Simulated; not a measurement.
A CCSD(T) single point on C$_{2}$H$_{5}$F$_{2}$N (`CC(N)(F)F`).

```yaml
crystal:
  periodic: [false, false, false]
  atoms:
    - {symbol: C, position_ang: [-1.142073, -0.066752, 0.139680]}
    - {symbol: C, position_ang: [0.245937, 0.100856, -0.413116]}
    - {symbol: N, position_ang: [1.236166, 0.234069, 0.574455]}
    - {symbol: F, position_ang: [0.505411, -0.957643, -1.269722]}
    - {symbol: F, position_ang: [0.305678, 1.199173, -1.213900]}
    - {symbol: H, position_ang: [-1.398525, 0.797744, 0.750036]}
    - {symbol: H, position_ang: [-1.197368, -0.970113, 0.748324]}
    - {symbol: H, position_ang: [-1.845365, -0.155839, -0.687178]}
    - {symbol: H, position_ang: [2.153976, 0.309838, 0.153978]}
    - {symbol: H, position_ang: [1.219461, -0.542433, 1.220344]}
basis:
  gaussian: {orbitals: def2-SVP}
correlation: {method: ccsd_t}
```

```sh
$ dft run in.yaml --threads 4 --pin off --events-out ev --progress --plain --max-ram 10444MiB
```

Log, shortened:

```
Functional definition: HF
951 factors; integrals over basis functions are off by at most 1.3e-3 eV
mean field evaluation 1: about -9023.1733 eV, gradient 4.1e1 eV
mean field evaluation 2: about -9023.3069 eV, gradient 4.1e1 eV
mean field evaluation 4: about -9026.9113 eV, gradient 3.5e0 eV
mean field evaluation 8: about -9026.9552 eV, gradient 2.2e-1 eV
mean field -9026.95540262 eV, -331.7344923563 hartree, gradient 1.7e-6 eV, S^2 0.000000; 0 other end points of the search recorded, 0 dependent functions left out
5 core orbitals not correlated: weight in the atoms' cores, before any rotation towards them, 1.000 or more for the frozen orbitals, at most 0.000 for the correlated occupied ones
reference -9026.95540262 eV, -331.7344923563 hartree; 16, 16 occupied and 74, 74 virtual orbitals, 951 factors
second order -22.19829763 eV of doubles, -0.00000000 eV of singles
cycle   1  -22.61349333 eV  change   -4.2e-1 eV  update   9.2e-2
cycle   2  -23.07766620 eV  change   -4.6e-1 eV  update   2.5e-2
cycle   3  -23.19427656 eV  change   -1.2e-1 eV  update   1.2e-2
cycle   4  -23.19147127 eV  change    2.8e-3 eV  update   2.3e-3
cycle   5  -23.19100921 eV  change    4.6e-4 eV  update   9.1e-4
cycle   6  -23.19128242 eV  change   -2.7e-4 eV  update   2.7e-4
cycle   7  -23.19113729 eV  change    1.5e-4 eV  update   9.5e-5
cycle   8  -23.19108116 eV  change    5.6e-5 eV  update   3.2e-5
cycle   9  -23.19108399 eV  change   -2.8e-6 eV  update   1.1e-5
perturbative correction -0.52854631 eV, -0.0194237184 hartree
Total energy: -9050.67503292 eV, -332.6061726920 hartree
```

Hardware: 4 threads of an Intel Xeon 6975P-C on a shared host. Wall time 2.1 s, peak host memory 0.45 GiB.

The correlation energy is -23.720 eV, 2.2 % of it from (T); the T1 diagnostic reads 0.0100.
